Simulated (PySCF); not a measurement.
Caution: the restricted solution is unstable towards spin-unrestricted or complex orbitals, so a lower solution exists and this singlet may not be the ground state.  The multiplicity was assumed; other spin states weren't computed.

```xyz
20

C      0.0229    -2.0945    -0.0774
C      1.0624    -1.5438     0.7163
C     -1.2963    -1.5715     0.4940
C     -0.9665    -0.7393     1.5951
C      0.4668    -0.7324     1.7483
C      0.1976    -1.4730    -1.3427
C      1.9692    -0.6948    -0.0907
C      1.4275    -0.6521    -1.3807
C     -1.8298    -0.6691    -0.4645
C     -0.9369    -0.6206    -1.5949
C     -1.4275     0.6521     1.3807
C     -1.9692     0.6948     0.0907
C      0.9369     0.6206     1.5949
C     -0.1976     1.4730     1.3427
C      1.8298     0.6691     0.4644
C      0.9665     0.7393    -1.5951
C      1.2963     1.5715    -0.4940
C     -0.4669     0.7324    -1.7483
C     -1.0624     1.5438    -0.7163
C     -0.0230     2.0945     0.0774
```

Charge 0, multiplicity 1.

### Question
Give the Mulliken and meta-Löwdin atomic charges from PBE0-D3(BJ)/def2-SVP run with PySCF.

### Answer

```csv
atom,Mulliken (e),meta-Löwdin (e)
C1,0.05,-0.05
C2,-0.06,0.04
C3,0.05,-0.05
C4,-0.06,0.04
C5,0.05,0.02
C6,-0.06,0.04
C7,0.02,-0.05
C8,0.02,-0.05
C9,-0.06,0.04
C10,0.05,0.02
C11,0.02,-0.05
C12,0.02,-0.05
C13,0.05,0.02
C14,-0.06,0.04
C15,-0.06,0.04
C16,-0.06,0.04
C17,0.05,-0.05
C18,0.05,0.02
C19,-0.06,0.04
C20,0.05,-0.05
```
